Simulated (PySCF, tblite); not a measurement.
# C₂H₂N₂, a complex of two parts: NMR shifts, interaction energy, infrared bands, spin-spin couplings and core binding energies, part 3 of 4

tblite 0.8.0 and PySCF 2.14.0. Atoms count from 0, parts from 1. Earlier steps stand in the parts before.

### 7 Interaction energy: PBE0-D3(BJ)/def2-TZVPD

What the job is given:

```
{"job": {"kind": "inter", "xc": "PBE0", "basis": "def2-TZVPD", "disp": "d3bj"}, "charge": 0, "multiplicity": 1, "parts": [{"atoms": "0-3", "charge": 0, "multiplicity": 1}, {"atoms": "4-5", "charge": 0, "multiplicity": 1}]}
C     -0.638223     0.101124     0.039688
C      0.540763     0.232862     0.199511
H     -1.686655    -0.020384    -0.100224
H      1.589484     0.354745     0.337533
N      1.661142    -2.891619    -1.907902
N      2.339197    -2.042795    -1.828953
```

Level: PBE0-D3(BJ)/def2-TZVPD interaction energy, counterpoise and uncorrected, gas phase.

The program printed:

```text
part 1, own basis, geometry of the cluster
coarse grid: 3416 points
cycle   1  E = -77.2330424802  dE =  1.231e-01  |g| = 3.251e-01  |ddm| = 2.400e+00
cycle   2  E = -77.2372814950  dE = -4.239e-03  |g| = 2.915e-01  |ddm| = 1.075e+00
cycle   3  E = -77.2598645645  dE = -2.258e-02  |g| = 1.407e-02  |ddm| = 4.227e-01
cycle   4  E = -77.2599152026  dE = -5.064e-05  |g| = 1.734e-03  |ddm| = 1.391e-01
cycle   5  E = -77.2599157922  dE = -5.896e-07  |g| = 1.884e-04  |ddm| = 2.974e-03
final grid: 33160 points
cycle   6  E = -77.2564770603  dE = -1.521e-05  |g| = 3.136e-03  |ddm| = 1.603e-01
cycle   7  E = -77.2564774640  dE = -4.036e-07  |g| = 2.827e-03  |ddm| = 9.296e-03
cycle   8  E = -77.2564794780  dE = -2.014e-06  |g| = 6.057e-04  |ddm| = 6.806e-03
cycle   9  E = -77.2564795393  dE = -6.128e-08  |g| = 3.483e-04  |ddm| = 9.078e-04
cycle  10  E = -77.2564795699  dE = -3.061e-08  |g| = 9.201e-06  |ddm| = 3.983e-04
cycle  11  E = -77.2564795699  dE = -1.712e-11  |g| = 5.904e-07  |ddm| = 7.063e-05
converged SCF energy = -77.2564795699

part 2, own basis, geometry of the cluster
coarse grid: 2128 points
cycle   1  E = -109.4499163425  dE =  1.494e-01  |g| = 9.819e-02  |ddm| = 1.279e+00
cycle   2  E = -109.4512253043  dE = -1.309e-03  |g| = 4.127e-02  |ddm| = 9.706e-02
cycle   3  E = -109.4515383359  dE = -3.130e-04  |g| = 9.870e-03  |ddm| = 3.222e-02
cycle   4  E = -109.4515576636  dE = -1.933e-05  |g| = 4.932e-04  |ddm| = 5.686e-03
cycle   5  E = -109.4515577079  dE = -4.425e-08  |g| = 7.924e-05  |ddm| = 4.289e-04
final grid: 21984 points
cycle   6  E = -109.4468021052  dE = -6.389e-06  |g| = 2.474e-03  |ddm| = 5.582e-02
cycle   7  E = -109.4468027256  dE = -6.203e-07  |g| = 1.550e-03  |ddm| = 2.614e-03
cycle   8  E = -109.4468032023  dE = -4.767e-07  |g| = 4.669e-05  |ddm| = 9.591e-04
cycle   9  E = -109.4468032027  dE = -4.202e-10  |g| = 5.182e-06  |ddm| = 5.162e-05
converged SCF energy = -109.4468032027

part 1, own basis, relaxed alone
coarse grid: 3416 points
cycle   1  E = -77.2332031964  dE =  1.225e-01  |g| = 3.248e-01  |ddm| = 2.381e+00
cycle   2  E = -77.2374472466  dE = -4.244e-03  |g| = 2.912e-01  |ddm| = 1.078e+00
cycle   3  E = -77.2599859275  dE = -2.254e-02  |g| = 1.406e-02  |ddm| = 4.269e-01
cycle   4  E = -77.2600365304  dE = -5.060e-05  |g| = 1.732e-03  |ddm| = 1.380e-01
cycle   5  E = -77.2600371258  dE = -5.954e-07  |g| = 6.888e-05  |ddm| = 2.981e-03
final grid: 33160 points
cycle   6  E = -77.2564784277  dE = -1.476e-05  |g| = 3.143e-03  |ddm| = 1.744e-01
cycle   7  E = -77.2564789811  dE = -5.535e-07  |g| = 2.739e-03  |ddm| = 9.476e-03
cycle   8  E = -77.2564809620  dE = -1.981e-06  |g| = 1.350e-04  |ddm| = 6.935e-03
cycle   9  E = -77.2564809644  dE = -2.440e-09  |g| = 7.473e-05  |ddm| = 9.525e-04
cycle  10  E = -77.2564809656  dE = -1.167e-09  |g| = 3.086e-05  |ddm| = 8.308e-05
cycle  11  E = -77.2564809658  dE = -2.372e-10  |g| = 5.979e-07  |ddm| = 6.503e-05
converged SCF energy = -77.2564809658

part 2, own basis, relaxed alone
coarse grid: 2128 points
cycle   1  E = -109.4499146920  dE =  1.490e-01  |g| = 9.829e-02  |ddm| = 1.279e+00
cycle   2  E = -109.4512261033  dE = -1.311e-03  |g| = 4.140e-02  |ddm| = 9.717e-02
cycle   3  E = -109.4515413025  dE = -3.152e-04  |g| = 9.855e-03  |ddm| = 3.229e-02
cycle   4  E = -109.4515605768  dE = -1.927e-05  |g| = 4.937e-04  |ddm| = 5.680e-03
cycle   5  E = -109.4515606211  dE = -4.431e-08  |g| = 7.921e-05  |ddm| = 4.291e-04
final grid: 21984 points
cycle   6  E = -109.4468019863  dE = -6.401e-06  |g| = 2.471e-03  |ddm| = 5.477e-02
cycle   7  E = -109.4468026053  dE = -6.191e-07  |g| = 1.549e-03  |ddm| = 2.593e-03
cycle   8  E = -109.4468030810  dE = -4.757e-07  |g| = 4.672e-05  |ddm| = 9.578e-04
cycle   9  E = -109.4468030814  dE = -4.210e-10  |g| = 5.173e-06  |ddm| = 5.105e-05
converged SCF energy = -109.4468030814

cluster
final grid: 55144 points
cycle   1  E = -186.7036280961  dE = -1.556e-04  |g| = 6.692e-03  |ddm| = 4.003e-01
cycle   2  E = -186.7035996580  dE =  2.844e-05  |g| = 1.428e-02  |ddm| = 1.717e-02
cycle   3  E = -186.7036375923  dE = -3.793e-05  |g| = 1.380e-03  |ddm| = 6.392e-03
cycle   4  E = -186.7036379652  dE = -3.729e-07  |g| = 1.980e-04  |ddm| = 1.176e-03
cycle   5  E = -186.7036379650  dE =  2.381e-10  |g| = 2.052e-04  |ddm| = 5.393e-04
cycle   6  E = -186.7036379752  dE = -1.027e-08  |g| = 4.128e-05  |ddm| = 1.692e-04
cycle   7  E = -186.7036379756  dE = -4.227e-10  |g| = 5.757e-06  |ddm| = 6.255e-05
converged SCF energy = -186.7036379756

part 1 in the basis of the cluster
final grid: 55144 points
cycle   1  E = -77.2565096722  dE = -3.015e-05  |g| = 4.222e-04  |ddm| = 3.797e-01
cycle   2  E = -77.2565098314  dE = -1.592e-07  |g| = 1.359e-04  |ddm| = 1.760e-02
cycle   3  E = -77.2565098349  dE = -3.486e-09  |g| = 9.854e-05  |ddm| = 9.226e-04
cycle   4  E = -77.2565098372  dE = -2.328e-09  |g| = 3.132e-05  |ddm| = 2.028e-04
cycle   5  E = -77.2565098374  dE = -2.470e-10  |g| = 1.776e-06  |ddm| = 2.108e-05
converged SCF energy = -77.2565098374

part 2 in the basis of the cluster
final grid: 55144 points
cycle   1  E = -109.4468289557  dE = -2.565e-05  |g| = 3.387e-04  |ddm| = 1.832e-01
cycle   2  E = -109.4468290318  dE = -7.612e-08  |g| = 8.127e-05  |ddm| = 6.442e-03
cycle   3  E = -109.4468290330  dE = -1.202e-09  |g| = 4.744e-05  |ddm| = 3.464e-04
cycle   4  E = -109.4468290333  dE = -3.212e-10  |g| = 2.601e-05  |ddm| = 5.290e-05
converged SCF energy = -109.4468290333

Interaction energy (kcal/mol)
  counterpoise       -0.652
  uncorrected        -0.687
  dispersion part    -0.464
  deformation         0.001
  binding            -0.651

Decomposition of the uncorrected value (kcal/mol)
  electrostatic      -0.377
  Pauli               0.258
  orbital            -0.104
  dispersion         -0.464

Charge of each part in the cluster: 0.000 -0.000
```

Run time: 17 s. Hardware: 1 thread of Arm Neoverse N1, shared host; peak memory 0.78 GiB.

In short: -0.65 kcal/mol with counterpoise, basis-set superposition error 0.04.

### 8 Infrared spectrum: PBE0-D3(BJ)/def2-SVPD

What the job is given:

```
{"job": {"kind": "irdft", "xc": "PBE0", "basis": "def2-SVPD", "disp": "d3bj", "grid": 2}, "charge": 0, "multiplicity": 1, "parts": [{"atoms": "0-3", "charge": 0, "multiplicity": 1}, {"atoms": "4-5", "charge": 0, "multiplicity": 1}]}
C     -0.638223     0.101124     0.039688
C      0.540763     0.232862     0.199511
H     -1.686655    -0.020384    -0.100224
H      1.589484     0.354745     0.337533
N      1.661142    -2.891619    -1.907902
N      2.339197    -2.042795    -1.828953
```

Level: PBE0-D3(BJ)/def2-SVPD harmonic vibrations by differences of gradients, gas phase.

The program printed:

```text
coarse grid: 5536 points
cycle   1  E = -186.4483811950  dE =  2.552e-01  |g| = 2.957e-01  |ddm| = 5.843e+00
cycle   2  E = -186.4556005848  dE = -7.219e-03  |g| = 2.412e-01  |ddm| = 1.484e+00
cycle   3  E = -186.4719628730  dE = -1.636e-02  |g| = 1.597e-02  |ddm| = 3.373e-01
cycle   4  E = -186.4720052692  dE = -4.240e-05  |g| = 1.207e-02  |ddm| = 3.467e-02
cycle   5  E = -186.4720266899  dE = -2.142e-05  |g| = 6.180e-03  |ddm| = 1.275e-02
cycle   6  E = -186.4720341571  dE = -7.467e-06  |g| = 5.348e-04  |ddm| = 7.233e-03
final grid: 55144 points
cycle   7  E = -186.4935847898  dE = -1.159e-05  |g| = 3.391e-03  |ddm| = 5.827e-02
cycle   8  E = -186.4935852318  dE = -4.420e-07  |g| = 3.261e-03  |ddm| = 8.609e-03
cycle   9  E = -186.4935876138  dE = -2.382e-06  |g| = 1.384e-03  |ddm| = 4.317e-03
cycle  10  E = -186.4935880621  dE = -4.483e-07  |g| = 1.500e-04  |ddm| = 1.164e-03
cycle  11  E = -186.4935880656  dE = -3.505e-09  |g| = 8.157e-05  |ddm| = 2.355e-04
cycle  12  E = -186.4935880669  dE = -1.297e-09  |g| = 2.597e-05  |ddm| = 7.849e-05
cycle  13  E = -186.4935880671  dE = -1.550e-10  |g| = 1.413e-06  |ddm| = 3.035e-05
converged SCF energy = -186.4935880671

mode    cm-1     km/mol
  1    -219.3      0.01
  2    -217.2      0.02
  3    -197.5      0.11
  4      43.8      0.00
  5     619.7      0.11
  6     623.4      0.05
  7     712.8     95.41
  8     715.8     86.29
  9    2145.5      0.02
 10    2597.4      0.05
 11    3501.7     97.16
 12    3613.4      0.02
```

Wall time 3 min (1 thread of Arm Neoverse N1, shared host); peak memory 0.78 GiB.

The strongest bands and the atoms that carry them:

```csv
cm⁻¹,km/mol,atoms
620,0.1,"H2 29 %, H3 29 %, C1 21 %, C0 21 %"
713,95.4,"H3 46 %, H2 46 %"
716,86.3,"H3 48 %, H2 45 %"
3502,97.2,"H3 46 %, H2 46 %"
```

Strongest bands of the parts alone (cm⁻¹, km/mol): part 1: 715 (89), 715 (89), 3501 (98); part 2: 2597 (0).

On forming the cluster at 298.15 K and 1 atm (harmonic, kcal/mol): zero-point energy +0.07, all enthalpy terms beyond the electronic energy -1.18, −TΔS +7.58. 3 imaginary modes are left out of these sums, so they are not to be used.

### 9 J couplings: B3LYP/pcJ-1

What the job is given:

```
{"job": {"kind": "j", "xc": "B3LYP", "basis": "pcJ-1"}, "charge": 0, "multiplicity": 1, "parts": [{"atoms": "0-3", "charge": 0, "multiplicity": 1}, {"atoms": "4-5", "charge": 0, "multiplicity": 1}]}
C     -0.638223     0.101124     0.039688
C      0.540763     0.232862     0.199511
H     -1.686655    -0.020384    -0.100224
H      1.589484     0.354745     0.337533
N      1.661142    -2.891619    -1.907902
N      2.339197    -2.042795    -1.828953
```

Method: B3LYP/pcJ-1 indirect spin-spin coupling, non-relativistic, gas phase.

The program printed:

```text
coarse grid: 5536 points
cycle   1  E = -186.8040908239  dE =  2.613e-01  |g| = 3.469e-01  |ddm| = 2.257e+00
cycle   2  E = -186.8079489352  dE = -3.858e-03  |g| = 3.132e-01  |ddm| = 5.238e-01
cycle   3  E = -186.8329875654  dE = -2.504e-02  |g| = 2.077e-02  |ddm| = 2.189e-01
cycle   4  E = -186.8329947945  dE = -7.229e-06  |g| = 2.176e-02  |ddm| = 1.949e-02
cycle   5  E = -186.8330770348  dE = -8.224e-05  |g| = 5.189e-03  |ddm| = 1.098e-02
cycle   6  E = -186.8330819204  dE = -4.886e-06  |g| = 7.221e-04  |ddm| = 2.614e-03
final grid: 55144 points
cycle   7  E = -186.8646687156  dE = -4.809e-05  |g| = 3.169e-03  |ddm| = 1.094e-02
cycle   8  E = -186.8646670439  dE =  1.672e-06  |g| = 3.977e-03  |ddm| = 4.430e-03
cycle   9  E = -186.8646703377  dE = -3.294e-06  |g| = 1.637e-03  |ddm| = 2.963e-03
cycle  10  E = -186.8646709707  dE = -6.329e-07  |g| = 3.600e-04  |ddm| = 1.095e-03
cycle  11  E = -186.8646709961  dE = -2.539e-08  |g| = 1.575e-04  |ddm| = 2.235e-04
cycle  12  E = -186.8646710005  dE = -4.418e-09  |g| = 3.414e-05  |ddm| = 7.787e-05
cycle  13  E = -186.8646710007  dE = -2.264e-10  |g| = 2.223e-06  |ddm| = 1.830e-05
converged SCF energy = -186.8646710007

Indirect spin-spin couplings (Hz)
  i      j    bonds     total        FC       PSO       DSO        SD
  0 C    1 C    1    212.889   192.249     8.415     0.026    12.198
  0 C    2 H    1    268.128   268.065    -0.984     0.343     0.704
  0 C    3 H    2     53.960    48.484     5.931    -1.321     0.865
  1 C    2 H    2     53.821    48.341     5.942    -1.329     0.868
  1 C    3 H    1    268.693   268.639    -1.020     0.368     0.706
  1 C    5 N   99     -0.368    -0.379     0.018    -0.018     0.011
  2 H    3 H    3     10.880     9.246     4.518    -3.509     0.625
  3 H    5 N   99     -0.219    -0.217     0.070    -0.094     0.022
  4 N    5 N    1     -0.622     0.234    -4.294    -0.034     3.471

== part 1 alone, relaxed ==
coarse grid: 3416 points
cycle   1  E = -77.2934349492  dE =  1.085e-01  |g| = 3.333e-01  |ddm| = 1.728e+00
cycle   2  E = -77.2966242352  dE = -3.189e-03  |g| = 3.091e-01  |ddm| = 5.163e-01
cycle   3  E = -77.3211675683  dE = -2.454e-02  |g| = 1.298e-02  |ddm| = 2.127e-01
cycle   4  E = -77.3212050678  dE = -3.750e-05  |g| = 1.709e-03  |ddm| = 1.031e-02
cycle   5  E = -77.3212056327  dE = -5.649e-07  |g| = 1.210e-04  |ddm| = 1.469e-03
final grid: 33160 points
cycle   6  E = -77.3393593409  dE = -3.389e-05  |g| = 2.466e-03  |ddm| = 1.266e-02
cycle   7  E = -77.3393595621  dE = -2.212e-07  |g| = 2.200e-03  |ddm| = 3.188e-03
cycle   8  E = -77.3393608337  dE = -1.272e-06  |g| = 1.467e-04  |ddm| = 1.570e-03
cycle   9  E = -77.3393608315  dE =  2.222e-09  |g| = 1.585e-04  |ddm| = 1.427e-04
cycle  10  E = -77.3393608378  dE = -6.257e-09  |g| = 1.226e-05  |ddm| = 9.329e-05
cycle  11  E = -77.3393608378  dE = -3.521e-11  |g| = 6.718e-07  |ddm| = 6.575e-06
converged SCF energy = -77.3393608378

Indirect spin-spin couplings (Hz)
  i      j    bonds     total        FC       PSO       DSO        SD
  0 C    1 C    1    213.432   192.722     8.463     0.018    12.228
  0 C    2 H    1    268.308   268.249    -0.967     0.322     0.704
  0 C    3 H    2     53.868    48.392     5.963    -1.351     0.865
  1 C    2 H    2     53.868    48.392     5.962    -1.351     0.865
  1 C    3 H    1    268.307   268.248    -0.967     0.322     0.704
  2 H    3 H    3     10.872     9.244     4.587    -3.586     0.627

== part 2 alone, relaxed ==
coarse grid: 2128 points
cycle   1  E = -109.5107486323  dE =  1.507e-01  |g| = 9.588e-02  |ddm| = 1.446e+00
cycle   2  E = -109.5116519644  dE = -9.033e-04  |g| = 3.950e-02  |ddm| = 1.044e-01
cycle   3  E = -109.5119206565  dE = -2.687e-04  |g| = 8.932e-03  |ddm| = 3.378e-02
cycle   4  E = -109.5119364179  dE = -1.576e-05  |g| = 1.016e-03  |ddm| = 7.121e-03
cycle   5  E = -109.5119365723  dE = -1.544e-07  |g| = 3.086e-05  |ddm| = 6.767e-04
final grid: 21984 points
cycle   6  E = -109.5249033397  dE = -1.357e-05  |g| = 1.367e-03  |ddm| = 2.981e-03
cycle   7  E = -109.5249034993  dE = -1.596e-07  |g| = 7.854e-04  |ddm| = 1.459e-03
cycle   8  E = -109.5249036234  dE = -1.242e-07  |g| = 1.009e-04  |ddm| = 6.570e-04
cycle   9  E = -109.5249036251  dE = -1.649e-09  |g| = 2.392e-06  |ddm| = 6.288e-05
cycle  10  E = -109.5249036251  dE = -6.253e-13  |g| = 4.710e-07  |ddm| = 2.241e-06
converged SCF energy = -109.5249036251

Indirect spin-spin couplings (Hz)
  i      j    bonds     total        FC       PSO       DSO        SD
  0 N    1 N    1     -0.892     0.068    -4.364    -0.035     3.440
```

Run time: 14 s. Hardware: 1 thread of Arm Neoverse N1, shared host; peak memory 0.79 GiB.

A choice of the couplings up to four bonds, sorted by the number of bonds; isotopes 13C, 1H, 15N:

```csv
pair,bonds,J (Hz),Fermi contact (Hz)
C1–H3,1,268.7,268.6
C0–H2,1,268.1,268.1
C0–C1,1,212.9,192.2
C0–H3,2,54.0,48.5
C1–H2,2,53.8,48.3
H2–H3,3,10.9,9.2
```

Quadrupole couplings from the field gradients of the same density:

```csv
atom,isotope,eQq/h (MHz),η
N4,14N,-5.820,0.01
N5,14N,-5.763,0.00
```

What binding changes (parts relaxed alone, same level, their own basis):

```csv
pair,alone (Hz),in the cluster,change (Hz)
C0–C1,213.4,212.9,-0.5
C1–H3,268.3,268.7,+0.4
N4–N5,-0.9,-0.6,+0.3
C0–H2,268.3,268.1,-0.2
C0–H3,53.9,54.0,+0.1
C1–H2,53.9,53.8,-0.0
```

(Part 3 of 4 ends here.)
